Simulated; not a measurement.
# GaAs⁺, doublet: the ladder up to full CI

Geometry: a point of a stretch scan, not a stationary point.

```xyz
2

Ga    0.0000    0.0000    0.0000
As    0.0000    0.0000    5.7410
```

Basis cc-pVDZ. Correlated methods freeze the noble-gas cores and the filled d shells of p-block atoms, which leaves 7 electrons in 26 orbitals. R marks a restricted (for open shells ROHF) determinant. Active spaces: pair = (3e, 3o) about the gap; valence = (7e, 8o) chosen from the atoms' valence shells. No spin–orbit coupling is included, and no scalar relativity.

Full CI is exact within this basis and frozen core; it isn't the basis-set limit.

For open shells CISD is restricted-active-space CI with the open shells as a complete middle space.

The UHF ⟨S²⟩ is 1.778 and the T1 diagnostic (RCCSD) is 0.0143. The largest doubles amplitude (RCCSD) is 0.379.

Question: From what is known of these methods and the diagnostics, rank them by the size of their error in total energy against full CI in cc-pVDZ, smallest first (an estimate: the text doesn't fix the numbers).
A. BCCD(T)
B. MRCISD (pair space)
C. NEVPT2 (valence space)
D. NEVPT2 (pair space)
E. MRCISD+Q (valence space)

Answer: E (0.92 kcal/mol), A (2.45 kcal/mol), B (4.52 kcal/mol), C (11.60 kcal/mol), D (15.92 kcal/mol).

All errors are against full CI in cc-pVDZ. Below it: MRCISD+Q (valence space). With a doubles amplitude of 0.38 one determinant is a poor start, and the places of the levels built on it change with the geometry. Within each family the higher level lies nearer, as is usual though not guaranteed.

The full-CI state has the irrep B1 of C2v, in the program's axes (one component, if the state is degenerate).

Its occupations show that no single determinant describes this state well.

Natural occupations of full CI about the gap: 1.952 1.904 1.227 0.991 0.755 0.031 0.031 0.031 0.018 0.011; effectively unpaired electrons, Σ n²(2−n)², 2.84.

Run times: 20 timed runs behind this (inputs of 2 atoms) needed 4.6 s to 3.5 min of wall time each (median 20 s), on one thread of Arm Neoverse V2. Among them: BCCD(T)/cc-pVDZ, 21 s. Launch command: `dft run in.yaml --threads 1 --pin off --events-out ev --progress --plain --max-ram 2393MiB`. The hosts were shared with other jobs. The program was a development build.
